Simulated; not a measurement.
Candidate structures of GaSb, relaxed level by level: GaSb (P6₃mc, No. 186, 4 atoms in the cell; start mp-1018059; a measured phase of this formula has another space group); GaSb (model structure, started from the CsCl type, Pm-3m, No. 221, 2 atoms in the cell); GaSb (model structure, started from the WC type, P-6m2, No. 187, 2 atoms in the cell); GaSb (model structure, started from the rocksalt type, Fm-3m, No. 225, 2 atoms in the cell); zinc-blende GaSb. Levels: PBEsol (plane waves, PAW), r²SCAN (PAW).

Task: Rank the structures in energy at 0 K, level by level.

Result: Lowest: PBEsol, zinc-blende GaSb; r²SCAN, zinc-blende GaSb. Energies above the lowest of these candidates, meV/atom:

| structure | PBEsol | r²SCAN |
|---|---|---|
| zinc-blende GaSb | 0 | 0 |
| GaSb (P6₃mc, No. 186, 4 atoms in the cell; start mp-1018059; a measured phase of this formula has another space group) | 11 | 12 |
| GaSb (model structure, started from the rocksalt type, Fm-3m, No. 225, 2 atoms in the cell) | 148 | 294 |
| GaSb (model structure, started from the WC type, P-6m2, No. 187, 2 atoms in the cell) | 212 | 381 |
| GaSb (model structure, started from the CsCl type, Pm-3m, No. 221, 2 atoms in the cell) | 235 | 506 |

All these levels agree on the lowest structure.

The zinc-blende cell was built from the prototype; zinc blende is the phase GaSb has at ambient conditions.

Static-lattice energies; unlike cells have unlike k meshes, which leaves some meV/atom of uncertainty, and other structures than these can lie lower.

Note: the relaxation could not lower the start's symmetry, so the cell can be a saddle point above a distorted one.

A model structure was made by putting elements into a prototype or built by hand; it is no filed structure, need not be a known phase, and can be a saddle point held by its symmetry.

A start named mp-… is a Materials Project structure, which need not be a measured phase.

The program is a quantum-chemistry and plane-wave code.
